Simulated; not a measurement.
The input, for the program:

```yaml
crystal:
  periodic: [false, false, false]
  atoms:
    - {symbol: Ge, position_ang: [0.000000, 0.009571, 1.694145]}
    - {symbol: O, position_ang: [0.000000, -0.441603, -0.007946]}
    - {symbol: Ge, position_ang: [0.000000, 0.066305, -1.720390]}
    - {symbol: H, position_ang: [0.000000, 1.541486, 2.017516]}
basis:
  gaussian: {orbitals: cc-pVDZ}
total_charge: 1
magnetization: {spin_polarized: false, initial_magnetization: 2}
correlation: {method: mp2, electrons: outside_noble_gas}
scf: {lower_state_search: off}
```

```sh
$ dft run in.yaml --threads 1 --pin off --events-out ev --progress --plain --max-ram 2393MiB
```

(1) Roughly how long does this take on 1 thread of Arm Neoverse V1, shared host, and how much host memory?

```
these checks for a lower state are left out or cut short: stability, starts, cluster_reference, orbital_swaps, neighbouring_geometries, increment
827 factors; integrals over basis functions are off by at most 1.1e-3 eV
mean field evaluation 1: about -114980.3232 eV, gradient 6.8e1 eV
mean field evaluation 2: about -114980.3311 eV, gradient 6.8e1 eV
mean field evaluation 4: about -114990.2839 eV, gradient 5.5e0 eV
mean field evaluation 8: about -114990.6100 eV, gradient 2.3e-1 eV
mean field -114990.60959682 eV, -4225.8269592486 hartree, gradient 4.5e-6 eV, S^2 2.000000; 0 other end points of the search recorded, 0 dependent functions left out
29 core orbitals not correlated: weight in the atoms' cores, before any rotation towards them, 0.990 or more for the frozen orbitals, at most 0.014 for the correlated occupied ones
reference -114990.60959682 eV, -4225.8269592486 hartree; 8, 6 occupied and 36, 38 virtual orbitals, 827 factors
second order -8.37488989 eV of doubles, -0.03601863 eV of singles
Total energy: -114999.02050535 eV, -4226.1360544358 hartree
Checks for a lower state left out: stability, starts, cluster_reference, orbital_swaps, neighbouring_geometries, increment
```

Results:

(1) 1.5 s wall and 0.16 GiB.
